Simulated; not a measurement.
Compare A (`CC(N)(F)C=O`) with its isomer B (`C=NC(C)(O)F`).

Isolated molecules relaxed with PBE0-D4/def2-TZVP; ΔE leaves out vibrations. CCSD(T)/CBS is the MP2 limit (def2-TZVPP, def2-QZVPP) plus CCSD(T) − MP2 in def2-TZVPP, frozen cores. DFT in def2-TZVPP. B3LYP here is the variant with VWN-RPA as its local correlation; programs differ in this. Each species was taken in one conformer, which may not be the lowest.

(1) Which is lower in electronic energy at CCSD(T)/CBS, and by how much? (Best estimate.)

(2) Give E(B) − E(A) in kcal/mol with B3LYP, PBE-D4, B2PLYP, CCSD(T)/def2-TZVPP, r2SCAN-D4, B3LYP-D4, PBE0-D4. (An estimate is asked.)

Largest T1 diagnostic: 0.013.

Answers

(1) Computed: A, by 4.5 kcal/mol.

(2) The calculation gave: B3LYP 5.4, PBE-D4 6.0, B2PLYP 5.4, CCSD(T)/def2-TZVPP 4.4, r2SCAN-D4 5.2, B3LYP-D4 5.5, PBE0-D4 5.8. None reverses the order clearly.

Wall-clock times of runs on species here: CCSD(T)/def2-TZVPP single point (2 runs), 2.7 to 5.6 min each. They ran on 4 threads of Arm Neoverse V2 (where recorded). Some shared hosts; development build.
